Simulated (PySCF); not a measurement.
## One molecule, a ladder of functionals, a line

Molecule: `C/C=C/CNC`, C₅H₁₁N.

Atoms are numbered as in `[CH3:1]/[CH:2]=[CH:3]/[CH2:4][NH:5][CH3:6]`; H(Xn) means a hydrogen on atom n.

GIAO shieldings (ppm, equivalent atoms averaged) in PySCF 2.14.0 with density-fitted response routines on the PBE0-D3(BJ)/def2-SVP geometry, basis pcSseg-1, gas phase, non-relativistic:

| functional | exact exchange (%) | σ(C4) | σ(N5) |
| --- | --- | --- | --- |
| BLYP | 0 | 115.0 | 202.2 |
| BP86 | 0 | 120.8 | 210.2 |
| PBE | 0 | 121.0 | 209.5 |
| B3LYP | 20 | 121.5 | 211.1 |
| PBE0 | 25 | 128.4 | 219.3 |
| BHandHLYP | 50 | 129.6 | 220.8 |
| HF | 100 | 141.9 | 233.6 |

Task: Fit each shielding as a line in the percentage of exact exchange.

Result: σ(C4) = 119.1 + 0.23 x (rms 2.4 ppm); σ(N5) = 207.9 + 0.26 x (rms 3.1 ppm). The functionals also differ in their semilocal parts, which the line can't hold; Hartree–Fock has no correlation at all.

Task: What does the line predict for mPW1PW91 (25 %), and what does the run give?

Result: σ(C4): 124.8 predicted, 127.7 computed; σ(N5): 214.4 predicted, 218.3 computed ppm.

Run times: 8 timed runs behind this (inputs of 17 atoms) needed 6.8 to 25 s of wall time each (median 24 s), on one thread (processor not recorded). For example: HF/pcSseg-1 NMR shielding, 6.8 s; B3LYP/pcSseg-1 NMR shielding, 24 s; PBE0/pcSseg-1 NMR shielding, 24 s; BP86/pcSseg-1 NMR shielding, 25 s. The times give a sense of scale, and aren't a controlled comparison.
